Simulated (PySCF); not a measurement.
Donors bound to Al(H)3. Gas-phase values, no solvent. One relaxed conformer stands for each flexible species; it need not be the lowest. Strings in code marks are SMILES.

The numbers are results of PBE-D3(BJ)/def2-TZVP // B3LYP-D3(BJ)/def2-SVP in PySCF, not measurements. 

```tsv
species	LUMO (eV)	HOMO–LUMO gap (eV)	dipole moment (D)
free Lewis acid	…	4.77	0.00
adduct with NH3 ([Al(H)3(NH3)])	-1.19	4.96	5.43
adduct with H2O ([Al(H)3(H2O)])	-1.64	4.64	–
adduct with CO	…	…	1.82
free base pyridine (`c1ccncc1`)	…	4.04	2.16
adduct with NCH	-2.58	3.70	6.16
free base CH3CN	-0.28	7.79	…
free base H2S (`S`)	-0.50	5.69	1.13
```

### Question
Some entries are withheld; supply them.

### Answer

- free Lewis acid, LUMO (eV): -2.53
- adduct with CO, LUMO (eV): -3.30
- adduct with CO, HOMO–LUMO gap (eV): 3.80
- free base pyridine (`c1ccncc1`), LUMO (eV): -1.80
- free base CH3CN, dipole moment (D): 3.95
